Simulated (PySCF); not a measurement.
# How the numerical set-up moves the result for SiB⁻ (triplet)

The method stays; parts of the set-up, such as the basis or the Hamiltonian, are changed.

The runs use PySCF 2.14.0; each script names its method and basis.

1 further run of the same task is left out (it didn't finish).

## Step 1: Where the work starts

SiB⁻ (triplet): 2 atoms, charge -1, spin multiplicity 3.

Bond lengths: Si1–B2 1.827 Å.

## Step 2: The run that the others are compared with

The input, input.py:

```python
from pyscf import gto, scf

mol = gto.M(
    atom='Si 0 0 0; B 0 0 1.827',
    basis='pcseg-1',
    charge=-1,
    spin=2,
    verbose=4,
)
mf = scf.UHF(mol)
mf.kernel()
mf.analyze()
print('orbital energies (hartree):', [e[max(0, n-3):n+3].round(4) for e, n in zip(mf.mo_energy, mol.nelec)])
```

On the command line:

```
python input.py
```

Its log is not repeated here.

It gives: E(SCF) = -313.439170 Eh, ⟨S²⟩ = 2.337.

⟨S²⟩ = 2.34 against 2.00 for a pure state: the determinant is spin-contaminated. The bond length is a typed value, not an optimised one. The dipole of an ion depends on the origin. The triplet is typed in the script; nothing here shows that it is the ground state.

## Step 3: Sbkjc (core potential on)

Run 1 changes basis set: pcseg-1 → sbkjc; core potential: off → on. The core potential changes with it: totals don't compare.

The input, input.py:

```python
from pyscf import gto, scf

mol = gto.M(
    atom='Si 0 0 0; B 0 0 1.827',
    basis='sbkjc',
    ecp={'Si': 'sbkjc', 'B': 'sbkjc'},
    charge=-1,
    spin=2,
    verbose=4,
)
mf = scf.UHF(mol)
mf.kernel()
mf.mulliken_pop()
mf.dip_moment()
print('orbital energies (hartree):', [e[max(0, n-3):n+3].round(4) for e, n in zip(mf.mo_energy, mol.nelec)])
```

On the command line:

```
python input.py
```

Standard output:

```text
PySCF version 2.14.0

[INPUT] verbose = 4
[INPUT] num. atoms = 2
[INPUT] num. electrons = 8
[INPUT] charge = -1
[INPUT] spin (= nelec alpha-beta = 2S) = 2
[INPUT] symmetry False subgroup None
[INPUT] Mole.unit = angstrom
[INPUT] Symbol           X                Y                Z      unit          X                Y                Z       unit  Magmom
[INPUT]  1 Si     0.000000000000   0.000000000000   0.000000000000 AA    0.000000000000   0.000000000000   0.000000000000 Bohr   0.0
[INPUT]  2 B      0.000000000000   0.000000000000   1.827000000000 AA    0.000000000000   0.000000000000   3.452529629580 Bohr   0.0

nuclear repulsion = 3.47571238699507
number of shells = 8
number of NR pGTOs = 32
number of NR cGTOs = 16
basis = sbkjc
ecp = {'Si': 'sbkjc', 'B': 'sbkjc'}

******** <class 'pyscf.scf.uhf.UHF'> ********
method = UHF
initial guess = minao
damping factor = 0
level_shift factor = 0
DIIS = <class 'pyscf.scf.diis.CDIIS'>
diis_start_cycle = 1
diis_space = 8
diis_damp = 0
SCF conv_tol = 1e-09
SCF conv_tol_grad = None
SCF max_cycles = 50
direct_scf = True
direct_scf_tol = 1e-13
number electrons alpha = 5  beta = 3
Set gradient conv threshold to 3.16228e-05
init E= -5.68454348707218
[... the frontier-level lines of each cycle are left out ...]

cycle= 1 E= -6.23006183426872  delta_E= -0.546  |g|= 0.135  |ddm|= 1.91
cycle= 2 E= -6.25352278080208  delta_E= -0.0235  |g|= 0.0772  |ddm|= 0.604
cycle= 3 E= -6.26110169754792  delta_E= -0.00758  |g|= 0.0342  |ddm|= 0.265
cycle= 4 E= -6.26511669794494  delta_E= -0.00402  |g|= 0.0188  |ddm|= 0.214
cycle= 5 E= -6.26788783850356  delta_E= -0.00277  |g|= 0.0143  |ddm|= 0.145
cycle= 6 E= -6.27030864710641  delta_E= -0.00242  |g|= 0.0114  |ddm|= 0.152
cycle= 7 E= -6.27112034437984  delta_E= -0.000812  |g|= 0.0111  |ddm|= 0.0463
cycle= 8 E= -6.27211616192443  delta_E= -0.000996  |g|= 0.0108  |ddm|= 0.055
cycle= 9 E= -6.27597338689414  delta_E= -0.00386  |g|= 0.0068  |ddm|= 0.385
cycle= 10 E= -6.27595660089989  delta_E= 1.68e-05  |g|= 0.00435  |ddm|= 0.11
cycle= 11 E= -6.27609349789974  delta_E= -0.000137  |g|= 0.00221  |ddm|= 0.0368
cycle= 12 E= -6.27614355563259  delta_E= -5.01e-05  |g|= 0.0014  |ddm|= 0.0335
cycle= 13 E= -6.27612449809475  delta_E= 1.91e-05  |g|= 0.00165  |ddm|= 0.0266
cycle= 14 E= -6.27615580667127  delta_E= -3.13e-05  |g|= 0.000212  |ddm|= 0.0238
cycle= 15 E= -6.27615600042714  delta_E= -1.94e-07  |g|= 9.23e-05  |ddm|= 0.00129
cycle= 16 E= -6.27615608579252  delta_E= -8.54e-08  |g|= 2.87e-05  |ddm|= 0.00101
cycle= 17 E= -6.27615609478642  delta_E= -8.99e-09  |g|= 3.1e-06  |ddm|= 0.000444
cycle= 18 E= -6.27615609482755  delta_E= -4.11e-11  |g|= 1.14e-06  |ddm|= 5.86e-05
Extra cycle  E= -6.27615609483071  delta_E= -3.16e-12  |g|= 6.75e-07  |ddm|= 6.82e-06
converged SCF energy = -6.27615609483071  <S^2> = 2.3333454  2S+1 = 3.2145577
 ** Mulliken pop       alpha | beta **
pop of  0 Si 3s        0.68150 | 0.69107
pop of  0 Si 4s        0.27888 | 0.29480
pop of  0 Si 3px       0.16163 | 0.47742
pop of  0 Si 3py       0.25555 | 0.00049
pop of  0 Si 3pz       0.42438 | 0.34787
pop of  0 Si 4px       0.06960 | 0.41331
pop of  0 Si 4py       0.14480 | 0.00042
pop of  0 Si 4pz       0.12100 | 0.15696
pop of  1 B 2s        0.64061 | 0.46393
pop of  1 B 3s        0.16261 | -0.02697
pop of  1 B 2px       0.43613 | 0.07612
pop of  1 B 2py       0.33086 | 0.00008
pop of  1 B 2pz       0.55638 | 0.11044
pop of  1 B 3px       0.33265 | 0.03213
pop of  1 B 3py       0.26879 | 0.00003
pop of  1 B 3pz       0.13464 | -0.03810
In total             5.00000 | 3.00000
 ** Mulliken atomic charges   ( Nelec_alpha | Nelec_beta ) **
charge of  0Si =     -0.51966  (     2.13733      2.38234 )
charge of  1B =     -0.48034  (     2.86267      0.61766 )

WARN: System has nonzero charge -1; the dipole moment is origin-dependent.
Location of origin: [0. 0. 0.]

Dipole moment(X, Y, Z, Debye): -0.00000, -0.00000, -3.29989
orbital energies (hartree): [array([-0.1022, -0.091 , -0.0797,  0.2547,  0.2767,  0.3369]), array([-0.4154, -0.1379, -0.0454,  0.2106,  0.2682,  0.3302])]
```

Run time: 0.91 s. Hardware: 1 thread, shared host.

Result: E(SCF) = -6.276156 Eh, ⟨S²⟩ = 2.333.

⟨S²⟩ = 2.33 against 2.00 for a pure state: the determinant is spin-contaminated.

## Step 4: Density fitting auto

Run 2 changes density fitting: none → auto.

input.py, as its differences from that of step 2:

```diff
@@ -10,2 +10,3 @@
 mf = scf.UHF(mol)
+mf = mf.density_fit()
 mf.kernel()
```

On the command line:

```
python input.py
```

Standard output:

```text
PySCF version 2.14.0

[INPUT] verbose = 4
[INPUT] num. atoms = 2
[INPUT] num. electrons = 20
[INPUT] charge = -1
[INPUT] spin (= nelec alpha-beta = 2S) = 2
[INPUT] symmetry False subgroup None
[INPUT] Mole.unit = angstrom
[INPUT] Symbol           X                Y                Z      unit          X                Y                Z       unit  Magmom
[INPUT]  1 Si     0.000000000000   0.000000000000   0.000000000000 AA    0.000000000000   0.000000000000   0.000000000000 Bohr   0.0
[INPUT]  2 B      0.000000000000   0.000000000000   1.827000000000 AA    0.000000000000   0.000000000000   3.452529629580 Bohr   0.0

nuclear repulsion = 20.2749889241379
number of shells = 6
number of NR pGTOs = 69
number of NR cGTOs = 32
basis = pcseg-1
ecp = {}

******** <class 'pyscf.df.df_jk.DFUHF'> ********
method = DFUHF
initial guess = minao
damping factor = 0
level_shift factor = 0
DIIS = <class 'pyscf.scf.diis.CDIIS'>
diis_start_cycle = 1
diis_space = 8
diis_damp = 0
SCF conv_tol = 1e-09
SCF conv_tol_grad = None
SCF max_cycles = 50
direct_scf = False
number electrons alpha = 11  beta = 9
Set gradient conv threshold to 3.16228e-05
******** <class 'pyscf.df.df.DF'> ********
auxbasis = None
ETB for Si: l = 0, exps = 0.1551432 * 2^n , n = 0..16
ETB for Si: l = 1, exps = 0.14022660506993673 * 2^n , n = 0..14
ETB for Si: l = 2, exps = 0.1267442 * 2^n , n = 0..12
ETB for Si: l = 3, exps = 0.3377421797762311 * 2^n , n = 0..6
ETB for Si: l = 4, exps = 0.9 * 2^n , n = 0..0
ETB for B: l = 0, exps = 0.1986606 * 2^n , n = 0..13
ETB for B: l = 1, exps = 0.18538288408469644 * 2^n , n = 0..9
ETB for B: l = 2, exps = 0.1729926 * 2^n , n = 0..8
ETB for B: l = 3, exps = 0.49212766636310945 * 2^n , n = 0..3
ETB for B: l = 4, exps = 1.4 * 2^n , n = 0..0

WARN: Even tempered Gaussians are generated as DF auxbasis for  Si B

init E= -313.373583829011
[... the frontier-level lines of each cycle are left out ...]

cycle= 1 E= -313.404248621661  delta_E= -0.0307  |g|= 0.108  |ddm|= 1.25
cycle= 2 E= -313.421743017992  delta_E= -0.0175  |g|= 0.0477  |ddm|= 0.379
cycle= 3 E= -313.42698616169  delta_E= -0.00524  |g|= 0.0313  |ddm|= 0.162
cycle= 4 E= -313.429645705881  delta_E= -0.00266  |g|= 0.0192  |ddm|=  0.1
cycle= 5 E= -313.431535012557  delta_E= -0.00189  |g|= 0.0151  |ddm|= 0.0831
cycle= 6 E= -313.433569980772  delta_E= -0.00203  |g|= 0.0117  |ddm|= 0.113
cycle= 7 E= -313.434811035581  delta_E= -0.00124  |g|= 0.0103  |ddm|= 0.0754
cycle= 8 E= -313.435858189848  delta_E= -0.00105  |g|= 0.00993  |ddm|= 0.0644
cycle= 9 E= -313.438685133835  delta_E= -0.00283  |g|= 0.0058  |ddm|= 0.225
cycle= 10 E= -313.439171904509  delta_E= -0.000487  |g|= 0.00295  |ddm|= 0.124
cycle= 11 E= -313.439018021826  delta_E= 0.000154  |g|= 0.00402  |ddm|= 0.0788
cycle= 12 E= -313.439197588834  delta_E= -0.00018  |g|= 0.000864  |ddm|= 0.0613
cycle= 13 E= -313.439176907121  delta_E= 2.07e-05  |g|= 0.00158  |ddm|= 0.0227
cycle= 14 E= -313.439199694755  delta_E= -2.28e-05  |g|= 0.000705  |ddm|= 0.0149
cycle= 15 E= -313.439203546228  delta_E= -3.85e-06  |g|= 0.000308  |ddm|= 0.0055
cycle= 16 E= -313.43920441781  delta_E= -8.72e-07  |g|= 0.000121  |ddm|= 0.00296
cycle= 17 E= -313.439204568826  delta_E= -1.51e-07  |g|= 9.22e-06  |ddm|= 0.00194
cycle= 18 E= -313.439204569182  delta_E= -3.55e-10  |g|= 4.42e-06  |ddm|= 0.000135
Extra cycle  E= -313.439204569232  delta_E= -5.02e-11  |g|= 2.94e-06  |ddm|= 1.79e-05
converged SCF energy = -313.439204569232  <S^2> = 2.3366421  2S+1 = 3.2166082
**** SCF Summaries ****
Total Energy =                        -313.439204569232004
Nuclear Repulsion Energy =              20.274988924137929
One-electron Energy =                 -478.202989475252707
Two-electron Energy =                  144.488795981882788
Two-electron Coulomb Energy =          168.799099483115072
DFT Exchange-Correlation Energy =      -24.310303501232283
**** MO energy ****
                             alpha | beta                alpha | beta
MO #1   energy= -68.5186926560529  | -68.5181358642291  occ= 1 | 1
MO #2   energy= -7.41040639709764  | -7.38032542739371  occ= 1 | 1
MO #3   energy= -5.885810077203    | -5.88503957827347  occ= 1 | 1
MO #4   energy= -4.00266717951872  | -4.00155102463233  occ= 1 | 1
MO #5   energy= -3.99973761050827  | -3.99446261747936  occ= 1 | 1
MO #6   energy= -3.99093468545547  | -3.99321788775435  occ= 1 | 1
MO #7   energy= -0.502965264640324 | -0.403446711146909 occ= 1 | 1
MO #8   energy= -0.251104086865005 | -0.145615155866138 occ= 1 | 1
MO #9   energy= -0.112028938634134 | -0.0493849933282742 occ= 1 | 1
MO #10  energy= -0.09675962274566  | 0.21043086964004   occ= 1 | 0
MO #11  energy= -0.0831122525984505 | 0.270491611172698  occ= 1 | 0
MO #12  energy= 0.252943003068427  | 0.328954611300926  occ= 0 | 0
MO #13  energy= 0.275022577636344  | 0.342282044723621  occ= 0 | 0
MO #14  energy= 0.327930135303469  | 0.344591624792688  occ= 0 | 0
MO #15  energy= 0.503265320530285  | 0.510354272213804  occ= 0 | 0
MO #16  energy= 0.506006373547261  | 0.529591492606896  occ= 0 | 0
MO #17  energy= 0.524051134160065  | 0.549074380291386  occ= 0 | 0
MO #18  energy= 0.538191641044165  | 0.592604781298648  occ= 0 | 0
MO #19  energy= 0.675275716222083  | 0.755100552231385  occ= 0 | 0
MO #20  energy= 0.676077609964461  | 0.757321179053944  occ= 0 | 0
MO #21  energy= 0.739602029847487  | 0.812273812190486  occ= 0 | 0
MO #22  energy= 0.889338416981784  | 0.9482067276465    occ= 0 | 0
MO #23  energy= 1.04949990185328   | 1.05302359342047   occ= 0 | 0
MO #24  energy= 1.05468334255263   | 1.05419370908498   occ= 0 | 0
MO #25  energy= 1.05630358059783   | 1.09104132608924   occ= 0 | 0
MO #26  energy= 1.0771112034904    | 1.10254018705607   occ= 0 | 0
MO #27  energy= 1.39786481738707   | 1.44007988294729   occ= 0 | 0
MO #28  energy= 1.96484885109759   | 2.05167000519405   occ= 0 | 0
MO #29  energy= 1.9648506560011    | 2.05167732333378   occ= 0 | 0
MO #30  energy= 2.08817304840518   | 2.17257795684391   occ= 0 | 0
MO #31  energy= 2.09785798609934   | 2.18006775288654   occ= 0 | 0
MO #32  energy= 2.40352007773005   | 2.47182177292961   occ= 0 | 0

To work with the spin densities directly, `use mulliken_meta_spin()` only printing them here.

 ** Mulliken spin pop alpha/beta on meta-lowdin orthogonal AOs **
 ** Mulliken Spin Density (per AO)  **
spin_pop of  0 Si 1s        0.00000
spin_pop of  0 Si 2s        0.00000
spin_pop of  0 Si 3s       -0.01318
spin_pop of  0 Si 4s        0.01141
spin_pop of  0 Si 2px       0.00000
spin_pop of  0 Si 2py      -0.00000
spin_pop of  0 Si 2pz       0.00000
spin_pop of  0 Si 3px       0.22353
spin_pop of  0 Si 3py      -0.31662
spin_pop of  0 Si 3pz       0.06041
spin_pop of  0 Si 4px      -0.00222
spin_pop of  0 Si 4py      -0.01503
spin_pop of  0 Si 4pz       0.00134
spin_pop of  0 Si 3dxy      0.00001
spin_pop of  0 Si 3dyz      0.00379
spin_pop of  0 Si 3dz^2     0.00040
spin_pop of  0 Si 3dxz      0.00404
spin_pop of  0 Si 3dx2-y2    0.00000
spin_pop of  1 B 1s        0.00003
spin_pop of  1 B 2s        0.29396
spin_pop of  1 B 3s        0.01003
spin_pop of  1 B 2px       0.53337
spin_pop of  1 B 2py       0.53985
spin_pop of  1 B 2pz       0.63386
spin_pop of  1 B 3px       0.01333
spin_pop of  1 B 3py       0.01572
spin_pop of  1 B 3pz       0.00162
spin_pop of  1 B 3dxy     -0.00000
spin_pop of  1 B 3dyz     -0.00001
spin_pop of  1 B 3dz^2     0.00012
spin_pop of  1 B 3dxz      0.00024
spin_pop of  1 B 3dx2-y2   -0.00000
 ** Mulliken Spin Density (per atom)  **
spin density of  0 Si =     -0.04211
spin density of  1 B =      2.04211
 ** Mulliken pop alpha/beta on meta-lowdin orthogonal AOs **
 ** Mulliken pop       alpha | beta **
pop of  0 Si 1s        1.00000 | 1.00000
pop of  0 Si 2s        0.99998 | 0.99998
pop of  0 Si 3s        0.80542 | 0.81859
pop of  0 Si 4s        0.02260 | 0.01119
pop of  0 Si 2px       1.00000 | 0.99999
pop of  0 Si 2py       1.00000 | 1.00000
pop of  0 Si 2pz       1.00000 | 0.99999
pop of  0 Si 3px       0.41115 | 0.18762
pop of  0 Si 3py       0.31972 | 0.63634
pop of  0 Si 3pz       0.61976 | 0.55935
pop of  0 Si 4px       0.00267 | 0.00488
pop of  0 Si 4py       0.00153 | 0.01656
pop of  0 Si 4pz       0.00347 | 0.00213
pop of  0 Si 3dxy      0.00055 | 0.00054
pop of  0 Si 3dyz      0.00405 | 0.00026
pop of  0 Si 3dz^2     0.00436 | 0.00397
pop of  0 Si 3dxz      0.00411 | 0.00008
pop of  0 Si 3dx2-y2    0.00023 | 0.00023
pop of  1 B 1s        0.99998 | 0.99995
pop of  1 B 2s        0.77366 | 0.47970
pop of  1 B 3s        0.01012 | 0.00010
pop of  1 B 2px       0.56827 | 0.03490
pop of  1 B 2py       0.65821 | 0.11836
pop of  1 B 2pz       0.75379 | 0.11993
pop of  1 B 3px       0.01349 | 0.00016
pop of  1 B 3py       0.01628 | 0.00056
pop of  1 B 3pz       0.00505 | 0.00343
pop of  1 B 3dxy      0.00000 | 0.00000
pop of  1 B 3dyz      0.00021 | 0.00022
pop of  1 B 3dz^2     0.00103 | 0.00092
pop of  1 B 3dxz      0.00030 | 0.00007
pop of  1 B 3dx2-y2    0.00000 | 0.00000
In total            11.00000 | 9.00000
 ** Mulliken atomic charges   ( Nelec_alpha | Nelec_beta ) **
charge of  0Si =     -0.44130  (     7.19960      7.24170 )
charge of  1B =     -0.55870  (     3.80040      1.75830 )

WARN: System has nonzero charge -1; the dipole moment is origin-dependent.
Location of origin: [0. 0. 0.]

Dipole moment(X, Y, Z, Debye):  0.00000, -0.00000, -3.28350
orbital energies (hartree): [array([-0.112 , -0.0968, -0.0831,  0.2529,  0.275 ,  0.3279]), array([-0.4034, -0.1456, -0.0494,  0.2104,  0.2705,  0.329 ])]
```

Wall time 1.3 s (1 thread, shared host).

Outcome: E(SCF) = -313.439205 Eh (-0.0009 eV from the base), ⟨S²⟩ = 2.337.

(Part 1 of 2 ends here.)
